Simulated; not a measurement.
Spin states of [C2H3]+, started from a rough xTB geometry. Each multiplicity (1, 3) was relaxed separately, from its own PBE0/def2-TZVP geometry; that of the singlet:

```xyz
5

C      0.7533    -0.1160     0.0275
C     -0.4818     0.0752    -0.0175
H      1.8232    -0.2824     0.0664
H     -0.9071     1.0914     0.0176
H     -1.1876    -0.7682    -0.0940
```

Charge 1. Energies are electronic, without zero-point terms. Only these multiplicities were tried, both in the classical vinyl (H2C–CH) form; the H-bridged singlet, known to lie somewhat lower than the classical one, was not computed. The multiplicity alone is fixed; the spatial state is the one that the search reached.

Question: What spin state does frozen-core CCSD(T)/def2-TZVP (unrestricted) prefer here?

Answer: Singlet < triplet. The singlet lies lowest; the triplet follows 45.4 kcal/mol above it.

```
state    ΔE (kcal/mol)  <S²> of the reference  point group     bonding  Hessian
-------  -------------  ---------------------  -----------  ----------  -------
singlet            0.0                   0.00          C2v  same bonds  minimum
triplet           45.4                   2.01           Cs  same bonds  minimum
```

- singlet: Bond lengths (Å): C1–C2 1.264, C1–H3 1.084, C2–H4 1.102, C2–H5 1.103; angles (°): C2–C1–H3 180.0, C1–C2–H4 121.1, C1–C2–H5 120.9, H4–C2–H5 118.0.
- triplet: Distances (Å): C1–C2 1.395, C1–H3 1.090, C2–H4 1.092, C2–H5 1.095; angles (°): C2–C1–H3 136.5, C1–C2–H4 120.2, C1–C2–H5 120.7, H4–C2–H5 119.1.

singlet: The T1 diagnostic is 0.026, a warning sign for a single-reference method.
